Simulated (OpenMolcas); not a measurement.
# C4H6 (1-methylcyclopropene): RI-MP2/pcseg-2 (RICD fitting)

What is the energy change on altering one bond length of C4H6 (1-methylcyclopropene) at RI-MP2/pcseg-2 (RICD fitting)? 

The results are computed with OpenMolcas 26.06.

**1. The molecule**

C4H6: 10 atoms, total charge 0, spin state singlet. As SMILES, `CC1=CC1`. Geometry: relaxed at GFN2-xTB.

Bond lengths: C1–C2 1.465 Å, C2–C3 1.299 Å, C2–C4 1.502 Å, C3–C4 1.504 Å, C1–H5 1.089 Å, C1–H6 1.091 Å, C1–H7 1.091 Å, C3–H8 1.061 Å, C4–H9 1.086 Å, C4–H10 1.086 Å. Some angles: C1–C2–C3 152.9°, C1–C2–C4 142.6°, C3–C2–C4 64.5°, C2–C3–C4 64.3°, C2–C4–C3 51.2°, C2–C1–H5 110.9°, C2–C1–H6 109.9°, C2–C1–H7 109.9°, C2–C3–H8 151.5°, C4–C3–H8 144.1°.

**2. The energy at RI-MP2/pcseg-2 (RICD fitting)**

job.inp reads:

```
&GATEWAY
BasLib = $CurrDir
Coord
10
angstrom
C       -1.053480       0.772810      -0.696410
C       -0.088140      -0.135650      -0.073160
C        0.391000      -1.315120       0.183170
C        1.134670      -0.162410       0.798610
H       -1.791980       0.218400      -1.273100
H       -1.563120       1.356330       0.071250
H       -0.535220       1.470840      -1.354910
H        0.367870      -2.372020       0.089640
H        1.042920       0.029500       1.863470
H        2.095490       0.137330       0.391430
Basis = pcseg-2
Group = NoSym
RICD
&SEWARD
&SCF
PrOrbitals = 1 1
&MBPT2
Frozen = 4
```

The basis set pcseg-2 is read from a file made from the Basis Set Exchange's data (not shown).

Run with:

```bash
export MOLCAS_MEM=1860
pymolcas job.inp > job.log
```

The log of the run, shortened:

```text
--- Start Module: gateway ---
[...]
--- Stop Module: gateway /rc=_RC_ALL_IS_WELL_ ---
[...]
      Basis functions          204
[...]
--- Start Module: scf ---
[...]
       Convergence after  12 Iterations
[...]
::    Total SCF energy                               -154.9171564243
[...]
      Total spin, S                                     0.0000000000
[...]
      Total electronic charge=   30.000000
      Total            charge=   -0.000000
[...]
      Dipole Moment (debye):
      Origin of the operator (angstrom)=    0.0781   -0.1709    0.0432
                   X= -7.1258E-01               Y=  2.1639E-01               Z= -4.9262E-01           Total=  8.9290E-01
      Quadrupole Moment (debye*angstrom):
[...]
--- Stop Module: scf /rc=_RC_ALL_IS_WELL_ ---
[...]
--- Start Module: mbpt2 ---
[...]
WARNING!
Default frozen orbitals as non valence orbitals is overwritten by user input.
Default values:   4
[...]
       Reference weight ( Cref**2 )         =        0.82252
::    Total MBPT2 energy                             -155.5707036950
[...]
--- Stop Module: mbpt2 /rc=_RC_ALL_IS_WELL_ ---
[...]
```

Run time: 23 s. Hardware: 1 thread of Arm Neoverse V1, shared host; peak memory 0.21 GiB.

**3. The distorted shape, same level**

job.input reads:

```
* C4H6 RI-MP2

&gateway
  baslib
  $CurrDir
  coord
  10
  angstrom
  C       -1.044304       0.753617      -0.802908
  C       -0.078964      -0.154843      -0.179658
  C        0.400176      -1.334313       0.076672
  C        1.143846      -0.181603       0.692112
  H       -1.782804       0.199207      -1.379598
  H       -1.553944       1.337137      -0.035248
  H       -0.526044       1.451647      -1.461408
  H        0.377046      -2.391213      -0.016858
  H        1.042920       0.029500       1.863470
  H        2.104666       0.118137       0.284932
  basis
  pcseg-2
  group
  NoSym
  ricd

&seward

&scf
  prorbitals
  1 1

&mbpt2
  frozen
  4
```

The basis set pcseg-2 is read from a file made from the Basis Set Exchange's data (not shown).

Run with:

```bash
export MOLCAS_MEM=1860
pymolcas job.input > job.log
```

The log of the run, shortened:

```text
--- Start Module: gateway ---
[...]
--- Stop Module: gateway /rc=_RC_ALL_IS_WELL_ ---
[...]
      Basis functions          204
[...]
--- Start Module: scf ---
[...]
       Convergence after  12 Iterations
[...]
::    Total SCF energy                               -154.9104912915
[...]
      Total spin, S                                     0.0000000000
[...]
      Total electronic charge=   30.000000
      Total            charge=   -0.000000
[...]
      Dipole Moment (debye):
      Origin of the operator (angstrom)=    0.0871   -0.1898   -0.0614
                   X= -7.5298E-01               Y=  1.6918E-01               Z= -6.5664E-01           Total=  1.0133E+00
      Quadrupole Moment (debye*angstrom):
[...]
--- Stop Module: scf /rc=_RC_ALL_IS_WELL_ ---
[...]
--- Start Module: mbpt2 ---
[...]
WARNING!
Default frozen orbitals as non valence orbitals is overwritten by user input.
Default values:   4
[...]
       Reference weight ( Cref**2 )         =        0.82126
::    Total MBPT2 energy                             -155.5646661613
[...]
--- Stop Module: mbpt2 /rc=_RC_ALL_IS_WELL_ ---
[...]
```

Run time: 22 s. Hardware: 1 thread of Arm Neoverse V1, shared host; peak memory 0.21 GiB.

**4. Results**

At RI-MP2/pcseg-2 (RICD fitting), 4 core orbitals frozen:

```
                                                         quantity          value
                                        first shape: total energy  -155.57070 Eh
                  first shape: dipole moment (mean-field density)         0.89 D
                 first shape: HOMO energy (Hartree–Fock orbitals)       -9.27 eV
                 first shape: LUMO energy (Hartree–Fock orbitals)        2.73 eV
               first shape: HOMO–LUMO gap (Hartree–Fock orbitals)       12.00 eV
         first shape: correlation energy (4 core orbitals frozen)     -653.5 mEh
                                    distorted shape: total energy  -155.56467 Eh
              distorted shape: dipole moment (mean-field density)         1.01 D
             distorted shape: HOMO energy (Hartree–Fock orbitals)       -9.24 eV
             distorted shape: LUMO energy (Hartree–Fock orbitals)        2.72 eV
           distorted shape: HOMO–LUMO gap (Hartree–Fock orbitals)       11.96 eV
     distorted shape: correlation energy (4 core orbitals frozen)     -654.2 mEh
energy change with the C4–H9 bond stretched from 1.086 to 1.194 Å       0.164 eV
```

**Reading.** With the C4–H9 bond stretched from 1.086 to 1.194 Å the energy rises by 0.16 eV (15.9 kJ/mol). The first shape isn't relaxed at this level, so the change isn't measured from a minimum. Mulliken charges (first shape) of the mean-field density run from -0.18 on C3 to +0.15 on C1.
